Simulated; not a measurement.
Reactions of C$_{3}$H$_{5}$FOS, SMILES `FC1(S)CCO1`.

Computed with an electronic-structure code on PBE0-D4/def2-TZVP structures; ΔE is electronic, products minus reactants. CCSD(T)/CBS adds triple-zeta CCSD(T) − MP2 to the extrapolated MP2 energy (def2 sets, frozen cores). This one scheme is used for every species, atoms too. For atomizations the MP2-based limit and the directly extrapolated one differ by several kJ/mol either way, and by 10 to 25 for some Ge, Se and Sn compounds, so smaller differences from it don't rank the levels. DFT in def2-TZVPP. B3LYP here is the variant with VWN-RPA as its local correlation; programs differ in this. No spin–orbit coupling; open shells (•) take unrestricted orbitals. Spin–orbit coupling would lower the free atoms: a little for C, F, O, S. Each species was taken in one conformer, which may not be the lowest.

```csv
reaction,B3LYP-D4 (kJ/mol),ωB97X-V (kJ/mol),B2PLYP (kJ/mol)
`FC1(S)CCO1` → 3 C• + F• + 5 H• + O• + S•,4275,4319,4235
`FC1(S)CCO1` → `C=C(O)SCF`,-25,4,-20
`FC1(S)CCO1` + H₂ → `FC1CCO1` + H₂S,-62,-62,-68
`FC1(S)CCO1` → `CSC1(F)CO1`,31,35,31
```

Give the CCSD(T)/CBS values in the same order. (An estimate is asked.)

The calculation gave: 4289, -13, -62, 36 kJ/mol.

Largest T1 diagnostic: 0.013, for `C=C(O)SCF`.

Wall times of runs on species here (2 to 11 atoms): PBE0-D4/def2-TZVPP single point (6 runs), 0.05 to 3.8 s each; CCSD(T)/def2-TZVPP single point (6 runs), 0.1 s to 5.2 min each. They ran on 2 to 4 threads of various Arm Neoverse and Intel Xeon processors (where recorded). Some hosts were shared with other jobs. The program was a development build.
